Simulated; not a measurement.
**2H MoTe₂**

Method: PBE (PAW).

Cell: relaxed at this level.

```
Property                        Value
-------------------------  ----------
interlayer binding energy  1.1 meV/Å²
layer repeat distance         7.667 Å
gap between the layers        4.050 Å
```

Note: the cell comes from a level without a dispersion term, which matters for the spacing of layers, chains or molecules; the cell has widely spaced layers and the level no dispersion term, so their spacing and the moduli can rest on weak binding.

Spin–orbit coupling is not included; with these elements it can move the gap by several tenths of an eV or more.
